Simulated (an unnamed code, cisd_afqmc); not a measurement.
System: C$_{3}$H$_{3}$, charge 0, doublet. C3H3 (SMILES [CH]=C=C, doublet).
B3LYP-D3(BJ)/def2-TZVP minimum from the unnamed code:
```xyz
6

C     -0.0003    -0.0188     0.1135
C     -0.0037    -0.2179     1.3177
C      0.0034     0.2038    -1.2323
H     -0.0066    -0.3912     2.3654
H      0.9329     0.3302    -1.7707
H     -0.9230     0.2584    -1.7878
```
Charge 0, spin multiplicity 2.

Atomisation energy term by term, kcal/mol (programs: unnamed code, cisd_afqmc). UHF or UKS for unpaired electrons; spin-orbit terms are left out. Cores are frozen in correlated methods. Rows without X2C or -DK are non-relativistic. AFQMC/CISD: phaseless, guided by CISD from CCSD amplitudes; bars are statistical, one sigma. Outlying blocks are dropped, and bars are widened where a walk drifts. Over all cases where full CI ran beside it in this data, AFQMC minus full CI had a median of +0.1 mEh and passed +0.4 mEh in a tenth of the cases. CBS(X,Y): correlation extrapolated as X^-3, Hartree-Fock from the larger set (Q,5: extrapolated as (X+1)exp(-9√X)). A bracket is a step between two methods taken in the basis named. 'core' is core correlation in cc-pwCVTZ, 'X2C' scalar relativity in cc-pVTZ-DK, both at CCSD(T). For partners of very few electrons the exact lower level stands in for a higher one. The UHF reference of C3H3 ([CH]=C=C, doublet) is spin-contaminated (<S^2> up to 0.21 over the pure value in the sets run).

```tsv
term	basis	kcal/mol
Hartree-Fock	CBS(cc-pVQZ,cc-pV5Z)	452.67
CCSD correlation	CBS(cc-pVQZ,cc-pV5Z)	138.06
(T)	CBS(cc-pVQZ,cc-pV5Z)	11.33
CCSDT(Q) - CCSD(T)	cc-pVDZ	1.02
core correlation	cc-pwCVTZ	3.43
scalar relativity	X2C, cc-pVTZ-DK	-0.46
minus zero-point energy	B3LYP-D3(BJ)/def2-TZVP, harmonic	-25.72
sum: D0		580.3
```

The step beyond CCSD(T) by other levels: AFQMC/CISD in cc-pVDZ 0.79 ± 0.31 kcal/mol.
